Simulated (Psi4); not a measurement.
# BSiH2Cl (SMILES B[Si]Cl): UMN15/aug-cc-pVDZ (sweep point 3)

What is the vertical ionisation energy of BSiH2Cl at UMN15/aug-cc-pVDZ (sweep point 3)? 

The calculation is run with Psi4 1.11.

4 further runs of the same task are left out: 4 set aside as unsound or not needed.

### Step 1. The molecule

BSiH2Cl has 5 atoms, charge 0, and is taken as a triplet. As SMILES, `B[Si]Cl`. The shape is that of a GFN2-xTB optimisation.

Bond lengths: B1–Si2 1.886 Å, Si2–Cl3 2.073 Å, B1–H4 1.174 Å, B1–H5 1.171 Å. Angles: B1–Si2–Cl3 123.8°, Si2–B1–H4 119.9°, Si2–B1–H5 120.3°, H4–B1–H5 119.8°.

### Step 2. A single-point energy at UMN15/aug-cc-pVDZ (sweep point 3)

bclh2si.in reads:

```
memory 1600 MB

molecule geom {
  0 3
  B     -0.674100     0.367960    -0.302510
  Si     0.334580    -1.081930     0.357550
  Cl     2.311390    -0.930270     0.961480
  H     -0.184480     1.431210    -0.387430
  H     -1.787390     0.213030    -0.629090
  symmetry c1
}

set basis aug-cc-pVDZ
set reference uks
set puream true
set scf_type pk
set dft_radial_points 35
set dft_spherical_points 110
set maxiter 150

energy("mn15")
print_variables()
```

The run is started by

```
$ psi4 bclh2si.in bclh2si.out -n 1
```

bclh2si.out:

```text
[...]
  Running in c1 symmetry.
[...]
  Nuclear repulsion =  108.028327319706790
[...]
  Multiplicity = 3
[...]
  Nalpha       = 20
  Nbeta        = 18
[...]
    Number of basis functions: 95
[...]
   @UKS iter   1:  -775.16561066171403   -3.14616e-01   5.06219e-03 DIIS/ADIIS
[...]
   @UKS iter  10:  -775.36378027512205   -5.02854e-08   4.16605e-07 DIIS
[...]
   @S^2 Observed:                2.003730306E+00
[...]
    Orbital Energies [Eh]
    ---------------------
    Alpha Occupied:
       1A   -100.365205     2A    -65.343257     3A     -9.176002
       4A     -7.205571     5A     -7.198176     6A     -7.197666
       7A     -6.712416     8A     -5.218604     9A     -3.747335
      10A     -3.747086    11A     -3.741953    12A     -0.879969
      13A     -0.610027    14A     -0.513812    15A     -0.420928
      16A     -0.412253    17A     -0.406777    18A     -0.386920
      19A     -0.271134    20A     -0.258158
    Alpha Virtual:
      21A     -0.041076    22A      0.001871    23A      0.035780
      24A      0.043817    25A      0.055531    26A      0.063137
[...]
  @UKS Final Energy:  -775.36378027512205
   => Energetics <=
    Nuclear Repulsion Energy =            108.0283273197067899
    One-Electron Energy =               -1285.1540947565636088
    Two-Electron Energy =                 432.2875045452993277
    DFT Exchange-Correlation Energy =     -30.5255173835644698
    Empirical Dispersion Energy =           0.0000000000000000
    VV10 Nonlocal Energy =                  0.0000000000000000
    Total Energy =                       -775.3637802751220534
[...]
 Multipole Moments:
 ------------------------------------------------------------------------------------
     Multipole            Electronic (a.u.)      Nuclear  (a.u.)        Total (a.u.)
 ------------------------------------------------------------------------------------
 L = 1.  Multiply by 2.5417464519 to convert [e a0] to [Debye]
 Dipole X            :          3.1612821           -3.3437392           -0.1824571
 Dipole Y            :         -2.3358288            2.0393104           -0.2965184
 Dipole Z            :          1.5607602           -1.5511353            0.0096249
 Magnitude           :                                                    0.3482907
[...]
```

Run time: 9.3 s. Hardware: 1 thread of Intel Xeon Platinum 8488C (Sapphire Rapids), shared host; peak memory 0.57 GiB.

### Step 3. The doublet cation, same level

bclh2si.dat reads:

```
memory 1600 mb

molecule {
  1 2
  B     -0.674100     0.367960    -0.302510
  Si     0.334580    -1.081930     0.357550
  Cl     2.311390    -0.930270     0.961480
  H     -0.184480     1.431210    -0.387430
  H     -1.787390     0.213030    -0.629090
  units angstrom
  symmetry c1
}

set basis aug-cc-pVDZ
set reference uks
set puream true
set scf_type pk
set dft_radial_points 35
set dft_spherical_points 110
set maxiter 150

energy('mn15')
print_variables()
```

The run is started by

```
$ psi4 -i bclh2si.dat -o bclh2si.out -n 1
```

bclh2si.out:

```text
[...]
  Running in c1 symmetry.
[...]
  Nuclear repulsion =  108.028327319706790
[...]
  Multiplicity = 2
[...]
  Nalpha       = 19
  Nbeta        = 18
[...]
    Number of basis functions: 95
[...]
   @UKS iter   1:  -774.79134835980301    5.96462e-02   5.06710e-03 DIIS/ADIIS
[...]
   @UKS iter  14:  -775.02499799285954    5.31882e-07   6.18721e-07 DIIS
[...]
   @S^2 Observed:                7.551536091E-01
[...]
    Orbital Energies [Eh]
    ---------------------
    Alpha Occupied:
       1A   -100.609949     2A    -65.637693     3A     -9.417183
       4A     -7.449038     5A     -7.439616     6A     -7.437409
       7A     -6.962144     8A     -5.507955     9A     -4.038844
      10A     -4.034499    11A     -4.030239    12A     -1.107388
      13A     -0.847816    14A     -0.734516    15A     -0.643582
      16A     -0.628856    17A     -0.627521    18A     -0.605188
      19A     -0.484578
    Alpha Virtual:
      20A     -0.402546    21A     -0.256967    22A     -0.214193
      23A     -0.124368    24A     -0.105612    25A     -0.077837
[...]
  @UKS Final Energy:  -775.02499799285954
   => Energetics <=
    Nuclear Repulsion Energy =            108.0283273197067899
    One-Electron Energy =               -1275.6554488747010510
    Two-Electron Energy =                 422.9418155096867054
    DFT Exchange-Correlation Energy =     -30.3396919475518629
    Empirical Dispersion Energy =           0.0000000000000000
    VV10 Nonlocal Energy =                  0.0000000000000000
    Total Energy =                       -775.0249979928595394
[...]
 Multipole Moments:
 ------------------------------------------------------------------------------------
     Multipole            Electronic (a.u.)      Nuclear  (a.u.)        Total (a.u.)
 ------------------------------------------------------------------------------------
 L = 1.  Multiply by 2.5417464519 to convert [e a0] to [Debye]
 Dipole X            :          1.9917906           -3.3437392           -1.3519486
 Dipole Y            :         -2.3176782            2.0393104           -0.2783678
 Dipole Z            :          1.1792134           -1.5511353           -0.3719219
 Magnitude           :                                                    1.4295382
[...]
```

Wall time 10 s (1 thread of Intel Xeon Platinum 8488C (Sapphire Rapids), shared host); peak memory 0.57 GiB.

### Step 4. Outcome

Level: UMN15/aug-cc-pVDZ (sweep point 3).

```
                                           quantity          value
                      triplet BSiH2Cl: total energy  -775.36378 Eh
                     triplet BSiH2Cl: dipole moment         0.89 D
triplet BSiH2Cl: HOMO energy (highest over α and β)       -7.02 eV
 triplet BSiH2Cl: LUMO energy (lowest over α and β)       -2.95 eV
                              triplet BSiH2Cl: ⟨S²⟩          2.004
                       doublet cation: total energy  -775.02500 Eh
 doublet cation: HOMO energy (highest over α and β)      -13.19 eV
  doublet cation: LUMO energy (lowest over α and β)      -10.95 eV
                               doublet cation: ⟨S²⟩          0.755
 vertical ionisation energy (to the doublet cation)       9.219 eV
```

The vertical ionisation energy comes to 9.22 eV (213 kcal/mol).
